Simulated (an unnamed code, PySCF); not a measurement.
The pair A = CH4 (SMILES C) (first 5 atoms), B = C2H4 (SMILES C=C); geometry from B3LYP-D3(BJ)/def2-TZVP.
(charge 0, multiplicity 1):
```xyz
11

C      0.0112    -0.0139    -0.4492
H      0.5747     0.1408     0.4694
H      0.5880     0.3476    -1.2996
H     -0.1927    -1.0766    -0.5752
H     -0.9306     0.5309    -0.3922
C     -0.5213     0.0190     3.2557
C      0.5044     0.0043     4.0937
H     -0.9117    -0.8905     2.8157
H     -1.0121     0.9419     2.9714
H      0.8953     0.9147     4.5320
H      0.9958    -0.9188     4.3765
```

Rows in 6-31G* carry no dispersion term and start afresh at each structure (6-31G* with six Cartesian d functions).

The values were computed with the unnamed code (Gaussian orbitals); PySCF for 6-31G* rows.

Total energies (hartree), monomers frozen at their geometry in the pair:

```tsv
structure	HF/6-31G*	HF/aug-cc-pVDZ	B3LYP/6-31G*
AB	-118.2264052	-118.2427731	-119.1059327
A in the pair's basis	-40.1951642	-40.1997322	-40.5185033
B in the pair's basis	-78.0319711	-78.0438206	-78.5879320
A	-40.1950849	-40.1996311	-40.5183395
B	-78.0314835	-78.0436961	-78.5873578
```

### Question
Work out the interaction energy without and with the counterpoise correction, and the superposition error, for each level.

### Answer

E(AB) − E(A) − E(B), times 627.509 kcal/mol, with the monomers in their own basis and then in the pair's basis:
- HF/6-31G*: 0.10 uncorrected, 0.46 corrected; the monomers gain 0.36 kcal/mol from borrowed functions
- HF/aug-cc-pVDZ: 0.35 uncorrected, 0.49 corrected; the monomers gain 0.14 kcal/mol from borrowed functions
- B3LYP/6-31G*: -0.15 uncorrected, 0.32 corrected; the monomers gain 0.46 kcal/mol from borrowed functions

The unnamed code is a program for electronic structure.
